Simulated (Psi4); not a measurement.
# SiH2Cl (chlorosilyl radical), step by step, part 2 of 2

Psi4 1.11. The steps go on from the part before.

## 4. The singlet cation: a structure relaxation at PBEh-3c/def2-mSVP (density fitting) (run 3)

Contents of job.dat:

```
memory 1600 mb

molecule mol {
  1 1
  Si    -0.58273673     0.50074908     0.28224382
  Cl     3.05820237    -0.15109116     1.51020109
  H     -2.03528228    -1.89295945     0.41946818
  H     -0.50090970     1.45902164    -2.35092512
  units bohr
  symmetry c1
}


e_tot, wfn = opt('pbeh-3c', return_wfn=True)
```

Command:

```
$ psi4 -n 1 job.dat job.out
```

job.out:

```text
Psi4 1.11 release

gradient() will perform analytic gradient computation.

   => Loading Basis Set <=

    Name: DEF2-MSVP
    Role: ORBITAL
    Keyword: BASIS

   => PBEH3C: Empirical Dispersion <=

        s6 =       1.000000
        s8 =       0.000000
        a1 =       0.486000
        a2 =       4.500000

         ---------------------------------------------------------
                                   SCF
                              RKS Reference
                        1 Threads,   1525 MiB Core
         ---------------------------------------------------------

  ==> Geometry <==

    Molecular point group: c1
    Full point group: C1

    Geometry (in Bohr), charge = 1, multiplicity = 1:

       Center              X                  Y                   Z               Mass
    ------------   -----------------  -----------------  -----------------  -----------------
         SI          -1.938658369576     0.373156408283    -0.622288978167    27.976926534650
         CL           1.702280730424    -0.278683831717     0.605668291833    34.968852682000
         H           -3.391203919576    -2.020552121717    -0.485064618167     1.007825032230
         H           -1.856831339576     1.331428968283    -3.255457918167     1.007825032230

  Running in c1 symmetry.

  Rotational constants: A =      4.36041  B =      0.23340  C =      0.22670 [cm^-1]
  Rotational constants: A = 130721.69479  B =   6997.25358  C =   6796.31704 [MHz]
  Nuclear repulsion =   77.462666728490362

  Charge       = 1
  Multiplicity = 1
  Electrons    = 32
  Nalpha       = 16
  Nbeta        = 16

  ==> Algorithm <==

  SCF Algorithm Type is DF.
  DIIS enabled.
  MOM disabled.
  Fractional occupation disabled.
  Guess Type is SAD.
  Energy threshold   = 1.00e-08
  Density threshold  = 1.00e-08
  Integral threshold = 1.00e-12

  ==> Primary Basis <==

  Basis Set: DEF2-MSVP
    Blend: DEF2-MSVP
    Number of shells: 20
    Number of basis functions: 40
    Number of Cartesian functions: 42
    Spherical Harmonics?: true
    Max angular momentum: 2

  ==> DFT Potential <==

   => LibXC <=

    Version 7.1.2

   => Composite Functional: PBEH3C <=

    PBE Hybrid based 3C composite method with a small basis set, gCP and D3(BJ)

    Deriv               =              1
    GGA                 =           TRUE
    Meta                =          FALSE

    Exchange Hybrid     =           TRUE
    MP2 Hybrid          =          FALSE

   => Exchange Functionals <=

    0.5800     XC_GGA_X_PBE

   => Exact (HF) Exchange <=

    0.4200               HF

   => Correlation Functionals <=

    1.0000     XC_GGA_C_PBE

   => LibXC Density Thresholds  <==

    XC_GGA_C_PBE:  1.00E-12
    XC_GGA_X_PBE:  1.00E-15

   => Molecular Quadrature <=

    Radial Scheme          =       TREUTLER
    Pruning Scheme         =           NONE
    Nuclear Scheme         =       TREUTLER

    Blocking Scheme        =         OCTREE
    BS radius alpha        =              1
    Pruning alpha          =              1
    Radial Points          =             75
    Spherical Points       =            302
    Total Points           =          86040
    Total Blocks           =            707
    Max Points             =            255
    Max Functions          =             39
    Weights Tolerance      =       1.00E-15

   => Loading Basis Set <=

    Name: (DEF2-MSVP AUX)
    Role: JKFIT
    Keyword: DF_BASIS_SCF

  ==> Integral Setup <==

  DFHelper Memory: AOs need 0.004 GiB; user supplied 1.033 GiB.
  SCF_SUBTYPE=INCORE selected. In-core MEM_DF algorithm will be used.
  Using in-core AOs.

  ==> MemDFJK: Density-Fitted J/K Matrices <==

    J tasked:                   Yes
    K tasked:                   Yes
    wK tasked:                   No
    Memory [MiB]:              1058
    Algorithm:                 Core
    Schwarz Cutoff:           1E-12
    Mask sparsity (%):       0.6250
    Fitting Condition:        1E-10

   => Auxiliary Basis Set <=

  Basis Set: (DEF2-MSVP AUX)
    Blend: DEF2-UNIVERSAL-JKFIT
    Number of shells: 88
    Number of basis functions: 292
    Number of Cartesian functions: 350
    Spherical Harmonics?: true
    Max angular momentum: 4

  Cached 100.0% of DFT collocation blocks in 0.084 [GiB].

  Minimum eigenvalue in the overlap matrix is 2.6812059562E-02.
  Reciprocal condition number of the overlap matrix is 7.8452854788E-03.
    Using symmetric orthogonalization.

  ==> Pre-Iterations <==

  SCF Guess: Superposition of Atomic Densities via on-the-fly atomic UHF (no occupation information).

   -------------------------
    Irrep   Nso     Nmo
   -------------------------
     A         40      40
   -------------------------
    Total      40      40
   -------------------------

  ==> Iterations <==

                           Total Energy        Delta E     RMS |[F,P]|

[... 1 line left out ...]
   @DF-RKS iter   1:  -749.65989890377546    4.80833e-02   4.31273e-03 ADIIS/DIIS
[... 3 lines left out ...]
   @DF-RKS iter   5:  -749.68532961488950   -1.72046e-05   2.02076e-05 DIIS
[... 3 lines left out ...]
   @DF-RKS iter   9:  -749.68533020277061   -1.36197e-10   5.47778e-08 DIIS
[... 34 lines left out ...]
  @DF-RKS Final Energy:  -749.68533020277800
[... 6 lines left out ...]
    DFT Exchange-Correlation Energy =     -28.6638377983131925
[... 17 lines left out ...]
 Dipole X            :          1.5087617           -3.4504800           -1.9417183
[... 120 lines left out ...]
	                                 ==> Convergence Check <==
[... 86 lines left out ...]
    Weights Tolerance      =       1.00E-15
[... 43 lines left out ...]
   @DF-RKS iter   2:  -749.70524371691852   -4.33272e-04   3.31389e-04 ADIIS/DIIS
[... 3 lines left out ...]
   @DF-RKS iter   6:  -749.70534639723553   -8.72677e-08   7.20521e-07 DIIS
[... 3 lines left out ...]
  Energy and wave function converged.
[... 17 lines left out ...]
    One-Electron Energy =               -1186.5673021126490312
[... 3 lines left out ...]
    VV10 Nonlocal Energy =                  0.0000000000000000
[... 17 lines left out ...]
 Dipole Z            :          1.5531251           -2.0904501           -0.5373250
[... 94 lines left out ...]
	   Step    Total Energy     Delta E     Max Force     RMS Force      Max Disp      RMS Disp
[... 90 lines left out ...]
   @DF-RKS iter   0:  -749.77089506233403   -7.49771e+02   4.70185e-03
[... 3 lines left out ...]
   @DF-RKS iter   4:  -749.71793712276133   -2.28122e-06   1.09313e-05 DIIS
[... 3 lines left out ...]
   @DF-RKS iter   8:  -749.71793732360004   -2.25100e-11   2.92545e-08 DIIS
[... 14 lines left out ...]
  @DF-RKS Final Energy:  -749.71793732360243
[... 6 lines left out ...]
    DFT Exchange-Correlation Energy =     -28.6978133343907622
[... 17 lines left out ...]
 Dipole X            :          1.8793480           -3.4841409           -1.6047929
[... 89 lines left out ...]
	                                 ==> Convergence Check <==
[... 75 lines left out ...]
    Weights Tolerance      =       1.00E-15
[... 34 lines left out ...]
   @DF-RKS iter   2:  -749.72169805268493   -1.06189e-04   1.00399e-04 ADIIS/DIIS
[... 3 lines left out ...]
   @DF-RKS iter   6:  -749.72171040447722   -1.12261e-08   2.24027e-07 DIIS
[... 3 lines left out ...]
  Energy and wave function converged.
[... 17 lines left out ...]
    One-Electron Energy =               -1189.4533340139566917
[... 3 lines left out ...]
    VV10 Nonlocal Energy =                  0.0000000000000000
[... 17 lines left out ...]
 Dipole Z            :          1.2074461           -2.0045224           -0.7970763
[... 94 lines left out ...]
	   Step    Total Energy     Delta E     Max Force     RMS Force      Max Disp      RMS Disp
[... 90 lines left out ...]
   @DF-RKS iter   0:  -749.71745589210275   -7.49717e+02   9.69346e-04
[... 3 lines left out ...]
   @DF-RKS iter   4:  -749.72208695399854   -2.38600e-07   5.10850e-06 DIIS
[... 3 lines left out ...]
   @DF-RKS iter   8:  -749.72208698916506   -4.54747e-13   4.45591e-09 DIIS
[... 17 lines left out ...]
    Nuclear Repulsion Energy =             80.8278431382711204
[... 3 lines left out ...]
    Empirical Dispersion Energy =           0.0020015807435979
[... 17 lines left out ...]
 Dipole Y            :          0.0108980           -0.0120192           -0.0011212
[... 90 lines left out ...]
	Measures of convergence in internal coordinates in au.
[... 93 lines left out ...]
                           Total Energy        Delta E     RMS |[F,P]|
[... 4 lines left out ...]
   @DF-RKS iter   3:  -749.72208855763790   -8.40134e-09   6.34974e-07 DIIS
[... 3 lines left out ...]
  Energy and wave function converged.
[... 11 lines left out ...]
       1A   -102.574718     2A    -67.094251     3A    -10.043620
       4A     -7.728883     5A     -7.724515     6A     -7.722289
       7A     -5.870223     8A     -4.165273     9A     -4.159728
      10A     -4.156146    11A     -1.195889    12A     -0.863829
      13A     -0.715826    14A     -0.713106    15A     -0.658022
      16A     -0.628628

    Virtual:

      17A     -0.336219    18A     -0.217396    19A     -0.169910
      20A     -0.101688    21A     -0.061466    22A      0.113283
      23A      0.134339    24A      0.144534    25A      0.171815
[... 4 lines of this table left out ...]
      38A      0.884861    39A      0.996977    40A      1.174643

    Final Occupation by Irrep:
              A
    DOCC [    16 ]
    NA   [    16 ]
    NB   [    16 ]

  @DF-RKS Final Energy:  -749.72208855829592

   => Energetics <=

    Nuclear Repulsion Energy =             80.8050203093662844
    One-Electron Energy =               -1188.9861974427092264
    Two-Electron Energy =                 387.1510783109102363
    DFT Exchange-Correlation Energy =     -28.6939909074637676
    Empirical Dispersion Energy =           0.0020011716006526
    VV10 Nonlocal Energy =                  0.0000000000000000
    Total Energy =                       -749.7220885582959227

Computation Completed

Properties will be evaluated at   0.000000,   0.000000,   0.000000 [a0]

Properties computed using the SCF density matrix

 Multipole Moments:

 ------------------------------------------------------------------------------------
     Multipole            Electronic (a.u.)      Nuclear  (a.u.)        Total (a.u.)
 ------------------------------------------------------------------------------------

 L = 1.  Multiply by 2.5417464519 to convert [e a0] to [Debye]
 Dipole X            :          2.0422385           -3.5780067           -1.5357682
 Dipole Y            :          0.0062875           -0.0108255           -0.0045380
 Dipole Z            :          1.1387275           -1.9948229           -0.8560954
 Magnitude           :                                                    1.7582673

 ------------------------------------------------------------------------------------

	total time  =          1 seconds =       0.02 minutes

         ------------------------------------------------------------
                                   SCF GRAD
         ------------------------------------------------------------

  ==> Geometry <==

    Molecular point group: c1
    Full point group: C1

    Geometry (in Bohr), charge = 1, multiplicity = 1:

       Center              X                  Y                   Z               Mass
    ------------   -----------------  -----------------  -----------------  -----------------
         SI          -1.703102696086    -0.005073188250    -0.949423335528    27.976926534650
         CL           1.526341903400     0.004556111499     0.850896499089    34.968852682000
         H           -3.653342139880    -1.782806485552    -0.117727901253     1.007825032230
         H           -2.029039196008     1.765551727768    -3.050408743333     1.007825032230

  Nuclear repulsion =   80.805020309366284

   => Molecular Quadrature <=

    Radial Scheme          =       TREUTLER
    Pruning Scheme         =           NONE
    Nuclear Scheme         =       TREUTLER

    Blocking Scheme        =         OCTREE
    BS radius alpha        =              1
    Pruning alpha          =              1
    Radial Points          =             75
    Spherical Points       =            302
    Total Points           =          86003
    Total Blocks           =            698
    Max Points             =            256
    Max Functions          =             40
    Weights Tolerance      =       1.00E-15

  -Total Gradient:
     Atom            X                  Y                   Z
    ------   -----------------  -----------------  -----------------
       1        0.000027708755     0.000007605359     0.000024559621
       2       -0.000021780227    -0.000002021443    -0.000014514874
       3       -0.000012975173    -0.000015173231     0.000002787398
       4       -0.000001643699     0.000009573895    -0.000017664053

	total time  =          0 seconds =       0.00 minutes

    			-----------------------------------------

    			 OPTKING 3.0: for geometry optimizations

    			        with contributions from

    			-----------------------------------------

	                            ===> Fragment 1 <==

	 Z (Atomic Numbers)          Masses                          Geom
	      14.000000            27.976927         -1.70310270 -0.00507319 -0.94942334
	      17.000000            34.968853          1.52634190  0.00455611  0.85089650
	       1.000000             1.007825         -3.65334214 -1.78280649 -0.11772790
	       1.000000             1.007825         -2.02903920  1.76555173 -3.05040874

	 - Coordinate -           - BOHR/RAD -       - ANG/DEG -
	 R(1,2)           =         3.697372           1.956565
	 R(1,3)           =         2.766855           1.464157
	 R(1,4)           =         2.766855           1.464157
[... 5 lines of this table left out ...]
	 O(4,1,2,3)       =         0.000169           0.009682

	        --- Internal Coordinate Step in ANG or DEG, aJ/ANG or AJ/DEG ---
	-------------------------------------------------------------------------------
	           Coordinate      Previous         Force          Change          New
	           ----------      --------        ------          ------        ------
	               R(1,2)       1.95656        0.00019        0.00004       1.95661
	               R(1,3)       1.46416       -0.00015       -0.00006       1.46410
	               R(1,4)       1.46416       -0.00015       -0.00006       1.46410
[... 5 lines of this table left out ...]
	           O(4,1,2,3)       0.00968       -0.00000       -0.00962       0.00006
	-------------------------------------------------------------------------------

	                                 ==> Convergence Check <==

	Measures of convergence in internal coordinates in au.

	Criteria marked as inactive (o), active & met (*), and active & unmet ( ).

	----------------------------------------------------------------------------------------------
	   Step    Total Energy     Delta E     Max Force     RMS Force      Max Disp      RMS Disp
	----------------------------------------------------------------------------------------------
	  Convergence Criteria     1.00e-06 *    3.00e-04 *             o    1.20e-03 *             o
	----------------------------------------------------------------------------------------------
	     6    -749.72208856   -1.57e-06      2.36e-05 *    1.20e-05 o    1.78e-04 *    1.14e-04 o  ~
	----------------------------------------------------------------------------------------------

Next Geometry in Ang
	Fragment 1 (Ang)

	   Si  -0.9012343854  -0.0027311994  -0.5024647462
	   Cl   0.8077195590   0.0024231597   0.4502976833
	    H  -1.9332585042  -0.9433632619  -0.0623175931
	    H  -1.0737511580   0.9342668518  -1.6141592132

    Final optimized geometry and variables:
    Molecular point group: c1
    Full point group: C1

    Geometry (in Bohr), charge = 1, multiplicity = 1:

    SI          -1.703102696086    -0.005073188250    -0.949423335528
    CL           1.526341903400     0.004556111499     0.850896499089
    H           -3.653342139880    -1.782806485552    -0.117727901253
    H           -2.029039196008     1.765551727768    -3.050408743333

    Psi4 run time: 0:00:13.37

[set-up sections that repeat, and orbital energies of the middle runs, are left out above]
```

Standard output:

```text
Optimizer: Optimization complete!
```

It took 15 s on 1 thread of AMD EPYC 7R43 (Zen 3), shared host; peak memory 0.33 GiB.

Step by step:

| step | energy from the first frame kept (eV) | largest force (eV/Å) |
| --- | --- | --- |
| 0 | 0.0000 | 4.0346 |
| 1 | -0.5447 | 2.5542 |
| 2 | -0.8873 | 1.1550 |
| 3 | -0.9900 | 0.3698 |
| 4 | -1.0002 | 0.0224 |
| 5 | -1.0002 | 0.0019 |

After the run. Bond lengths: Si1–Cl2 1.957 Å, Si1–H3 1.464 Å, Si1–H4 1.464 Å. Angles: Cl2–Si1–H3 118.1°, Cl2–Si1–H4 118.1°, H3–Si1–H4 123.8°.

## 5. A single-point energy at UPBEh-3c/def2-mSVP (density fitting) (run 4)

Contents of clh2si.inp:

```
memory 1600 MB

molecule {
  0 2
  Si    -0.34718048     0.12252039    -0.04489044
  Cl     2.88226320     0.13214855     1.75542896
  H     -2.29742131    -1.65521300     0.78680448
  H     -0.67311667     1.89314464    -2.14587661
  units bohr
}

set reference uks

energy('pbeh-3c')
```

Command:

```
$ psi4 clh2si.inp clh2si.out -n 1
```

clh2si.out, cut to the lines that bear on the results:

```text
[...]
  Running in c1 symmetry.
[...]
  Nuclear repulsion =   80.805036351058519
[...]
  Multiplicity = 2
[...]
  Nalpha       = 17
  Nbeta        = 16
[...]
    Number of basis functions: 40
[...]
   @DF-UKS iter   1:  -749.98872333384531   -1.65003e-01   3.43962e-03 DIIS/ADIIS
[...]
   @DF-UKS iter   8:  -750.00001805630211   -7.05836e-09   4.32386e-07 DIIS
[...]
   @S^2 Observed:                7.567215423E-01
[...]
    Orbital Energies [Eh]
    ---------------------
    Alpha Occupied:
       1A   -102.312208     2A    -66.771617     3A     -9.782695
       4A     -7.467965     5A     -7.463599     6A     -7.462551
       7A     -5.553471     8A     -3.848904     9A     -3.844877
      10A     -3.841479    11A     -0.944383    12A     -0.609528
      13A     -0.464192    14A     -0.456808    15A     -0.424211
      16A     -0.383577    17A     -0.214749
    Alpha Virtual:
      18A      0.016773    19A      0.065851    20A      0.138261
      21A      0.153708    22A      0.361574    23A      0.381111
      24A      0.384510    25A      0.435192    26A      0.446334
[...]
  @DF-UKS Final Energy:  -750.00001805630211
   => Energetics <=
    Nuclear Repulsion Energy =             80.8050363510585186
    One-Electron Energy =               -1198.0533326134200252
    Two-Electron Energy =                 396.1291539548889205
    DFT Exchange-Correlation Energy =     -28.8828769215082772
    Empirical Dispersion Energy =           0.0020011726786580
    VV10 Nonlocal Energy =                  0.0000000000000000
    Total Energy =                       -750.0000180563021104
[...]
 Multipole Moments:
 ------------------------------------------------------------------------------------
     Multipole            Electronic (a.u.)      Nuclear  (a.u.)        Total (a.u.)
 ------------------------------------------------------------------------------------
 L = 1.  Multiply by 2.5417464519 to convert [e a0] to [Debye]
 Dipole X            :          3.2818333           -3.5780065           -0.2961732
 Dipole Y            :          0.0098607           -0.0108250           -0.0009643
 Dipole Z            :          1.8296168           -1.9948231           -0.1652063
 Magnitude           :                                                    0.3391351
[...]
```

Run time: 5.1 s. Hardware: 1 thread of AMD EPYC 7R43 (Zen 3), shared host; peak memory 0.29 GiB.

## 6. What came out

The summary covers parts 1 to 2.

```
                                                               quantity          value
                     run 1, UPBEh-3c/def2-mSVP: total energy at the end  -750.02103 Eh
                               run 1, UPBEh-3c/def2-mSVP: dipole moment         1.42 D
          run 1, UPBEh-3c/def2-mSVP: HOMO energy (highest over α and β)       -7.34 eV
           run 1, UPBEh-3c/def2-mSVP: LUMO energy (lowest over α and β)       -2.28 eV
                                        run 1, UPBEh-3c/def2-mSVP: ⟨S²⟩          0.752
                                    singlet cation, run 2: total energy  -749.68533 Eh
                                     singlet cation, run 2: HOMO energy      -16.65 eV
                                     singlet cation, run 2: LUMO energy      -10.75 eV
                                   singlet cation, run 2: HOMO–LUMO gap        5.90 eV
                         singlet cation, run 3: total energy at the end  -749.72209 Eh
                                     singlet cation, run 3: HOMO energy      -17.11 eV
                                     singlet cation, run 3: LUMO energy       -9.15 eV
                                   singlet cation, run 3: HOMO–LUMO gap        7.96 eV
                                run 4, UPBEh-3c/def2-mSVP: total energy  -750.00002 Eh
                               run 4, UPBEh-3c/def2-mSVP: dipole moment         0.86 D
          run 4, UPBEh-3c/def2-mSVP: HOMO energy (highest over α and β)       -5.84 eV
           run 4, UPBEh-3c/def2-mSVP: LUMO energy (lowest over α and β)       -1.15 eV
                                        run 4, UPBEh-3c/def2-mSVP: ⟨S²⟩          0.757
adiabatic ionisation energy (to the singlet cation, no zero-point term)       8.134 eV
```

In words: The adiabatic ionisation energy (to the singlet cation, no zero-point term) is 8.13 eV (785 kJ/mol). The optimisation (run 1, UPBEh-3c/def2-mSVP) took 4 steps and changed the energy by -0.050 eV. The optimisation (singlet cation, run 3) took 6 steps and changed the energy by -1.000 eV.
